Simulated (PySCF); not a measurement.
A run for PySCF: R-BP86/6-31G* on C2H6 (SMILES CC), a point of a bond scan (R = 1.526 Å).

```python
from pyscf import gto, scf, dft, mp
from pyscf.data.elements import chemcore

mol = gto.M(
    atom='''
    C    -0.75865626    0.08123672   -0.01306026
    C     0.75865626   -0.08123672    0.01306026
    H    -1.21870224   -0.60097645   -0.73077537
    H    -1.04441455    1.09685832   -0.29417772
    H    -1.19697452   -0.12537619    0.96538764
    H     1.04441455   -1.09685832    0.29417772
    H     1.21870224    0.60097645    0.73077537
    H     1.19697452    0.12537619   -0.96538764
    ''',
    basis='6-31g*',
    cart=True,
    charge=0, spin=0, verbose=3, max_memory=1800)
mf = dft.RKS(mol, xc='b88,p86')
mf.conv_tol = 1e-8
mf.max_cycle = 100
mf.kernel()
if not mf.converged:
    mf = mf.newton().run(mf.mo_coeff, mf.mo_occ)
```

It printed:

```
converged SCF energy = -79.819786334772
```

The calculation finished and met its thresholds.

Cost: very roughly 0.6 core-seconds.
